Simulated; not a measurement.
in.yaml

```yaml
crystal:
  periodic: [false, false, false]
  atoms:
    - {symbol: Al, position_ang: [0.000000, 0.000000, 0.000000]}
    - {symbol: O, position_ang: [0.000000, 0.000000, 1.656900]}
basis:
  gaussian: {orbitals: aug-cc-pVTZ}
magnetization: {spin_polarized: true, initial_magnetization: 3}
hamiltonian: {xc: {name: wB97M-V}}
output: {orbitals: {seedname: orbitals}}
```

```sh
$ dft run in.yaml --threads 2 --pin off --events-out ev --progress --plain --max-ram 24576MiB --backend cuda --devices 0, --max-vram 18GiB
```

Output:

```
  # Of w^i u^j: cxij and so on, Table III.
  gx(w, u) = 1 - cx + cx01*u + cx10*w
  gss(w, u) = css00 + css04*u^4 + css10*w + css20*w^2 + css43*w^4*u^3
  gos(w, u) = cos00 + cos10*w + (cos20 + cos21*u)*w^2 + (cos60 + cos61*u)*w^6
      + integral(e_c_pw_mod_opposite_spin*gos(b97_w_opposite, b97_u_opposite)) + vv10(b, c)
571 factors; their error is unknown
174 factors; integrals over basis functions are off by at most 6.7e-5 eV
mean field evaluation 1: about -8637.0123 eV, gradient 2.0e1 eV
mean field evaluation 2: about -8636.9947 eV, gradient 2.1e1 eV
mean field evaluation 4: about -8638.6517 eV, gradient 6.4e-1 eV
mean field evaluation 8: about -8638.6728 eV, gradient 6.2e-2 eV
mean field evaluation 16: about -8638.6729 eV, gradient 1.7e-4 eV
mean field evaluation 32: about -8637.0123 eV, gradient 2.0e1 eV
mean field -8638.86622558 eV, -317.4724781561 hartree, gradient 2.3e-5 eV, S^2 3.754136; 4 other end points of the search recorded, 0 dependent functions left out
reference -8638.86629018 eV, -317.4724805301 hartree; 12, 9 occupied and 84, 87 virtual orbitals, 571 factors
Total energy: -8638.86629018 eV, -317.4724805301 hartree
```

Ran on 2 threads of AMD EPYC 7R13 with a shared H100 80 GB, shared host: 16 s wall, 0.85 GiB peak host memory.
